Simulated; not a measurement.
Input file:

```yaml
crystal:
  periodic: [false, false, false]
  atoms:
    - {symbol: Na, position_ang: [0.000000, -0.030070, 2.893080]}
    - {symbol: Mg, position_ang: [0.000000, -0.060281, -2.715885]}
    - {symbol: H, position_ang: [0.000000, 2.139441, -0.497708]}
basis:
  gaussian: {orbitals: cc-pVDZ}
magnetization: {spin_polarized: false, initial_magnetization: 2}
correlation: {method: ccsdt_q, electrons: outside_noble_gas, diis_vectors: 2}
```

```sh
$ dft run in.yaml --threads 1 --pin off --events-out ev --progress --plain --max-ram 2393MiB
```

The program prints:

```
741 factors; integrals over basis functions are off by at most 1.7e-7 eV
mean field evaluation 1: about -9848.3600 eV, gradient 3.4e0 eV
mean field evaluation 2: about -9848.3727 eV, gradient 3.4e0 eV
mean field evaluation 4: about -9849.0649 eV, gradient 2.5e0 eV
mean field evaluation 8: about -9849.2863 eV, gradient 2.2e0 eV
mean field evaluation 16: about -9849.3696 eV, gradient 1.9e-6 eV
mean field evaluation 32: about -9842.6083 eV, gradient 1.9e1 eV
mean field evaluation 64: about -9847.0732 eV, gradient 1.5e0 eV
mean field evaluation 96: about -9846.8527 eV, gradient 5.4e-1 eV
mean field evaluation 128: about -9842.8398 eV, gradient 1.9e1 eV
mean field evaluation 160: about -9848.2454 eV, gradient 1.2e0 eV
...
mean field -9849.36960895 eV, -361.9576569863 hartree, gradient 1.9e-6 eV, S^2 2.000000; 10 other end points of the search recorded, 0 dependent functions left out
...
determinant -9849.36960895 eV, -361.9576569863 hartree, with singles and doubles -9850.35338684 eV, -361.9938101571 hartree
determinant -9847.45517752 eV, -361.8873029290 hartree, with singles and doubles -9848.45217252 eV, -361.9239418196 hartree
determinant -9847.44316516 eV, -361.8868614829 hartree, with singles and doubles -9848.46210403 eV, -361.9243067958 hartree
determinant -9847.23810607 eV, -361.8793257005 hartree, with singles and doubles -9848.23881821 eV, -361.9161011931 hartree
determinant -9846.86226298 eV, -361.8655137214 hartree, with singles and doubles -9848.09681976 eV, -361.9108828463 hartree
determinant -9846.79473080 eV, -361.8630319597 hartree, with singles and doubles -9848.06421545 eV, -361.9096846600 hartree
determinant -9846.15532041 eV, -361.8395340613 hartree, with singles and doubles -9847.79787726 eV, -361.8998969120 hartree
determinant -9846.12806931 eV, -361.8385326018 hartree, with no singles and doubles
determinant -9845.95017302 eV, -361.8319950338 hartree, with no singles and doubles
determinant -9849.36960895 eV, -361.9576569863 hartree, with singles and doubles -9850.35506820 eV, -361.9938719460 hartree
determinant -9847.45517752 eV, -361.8873029290 hartree, with singles and doubles -9848.45485107 eV, -361.9240402545 hartree
determinant -9847.44316516 eV, -361.8868614829 hartree, with singles and doubles -9848.45936275 eV, -361.9242060554 hartree
determinant -9847.23810607 eV, -361.8793257005 hartree, with singles and doubles -9848.23678787 eV, -361.9160265795 hartree
determinant -9846.86226298 eV, -361.8655137214 hartree, with singles and doubles -9848.09706687 eV, -361.9108919275 hartree
10 core orbitals not correlated: weight in the atoms' cores, before any rotation towards them, 1.000 or more for the frozen orbitals, at most 0.000 for the correlated occupied ones
reference -9849.36960895 eV, -361.9576569863 hartree; 3, 1 occupied and 28, 30 virtual orbitals, 741 factors
second order -0.62105619 eV of doubles, -0.01173066 eV of singles
...
cycle  35  -0.99967198 eV  change    7.0e-7 eV  update   2.2e-6
cycle  36  -0.99967108 eV  change    9.0e-7 eV  update   1.7e-6
cycle  37  -0.99967026 eV  change    8.2e-7 eV  update   1.5e-6
cycle  38  -0.99966938 eV  change    8.8e-7 eV  update   1.4e-6
cycle  39  -0.99966873 eV  change    6.5e-7 eV  update   1.4e-6
cycle  40  -0.99966823 eV  change    5.1e-7 eV  update   1.2e-6
cycle  41  -0.99966789 eV  change    3.4e-7 eV  update   1.0e-6
cycle  42  -0.99966767 eV  change    2.2e-7 eV  update   7.6e-7
cycle  43  -0.99966761 eV  change    6.1e-8 eV  update   5.8e-7
cycle  44  -0.99966758 eV  change    3.3e-8 eV  update   4.5e-7
perturbative correction -0.00004433 eV, -0.0000016290 hartree
Total energy: -9850.36932085 eV, -361.9943957211 hartree
```

The T1 diagnostic is 0.048.

Ran on 1 thread of Arm Neoverse V1, shared host: 8 s wall, 0.23 GiB peak host memory.
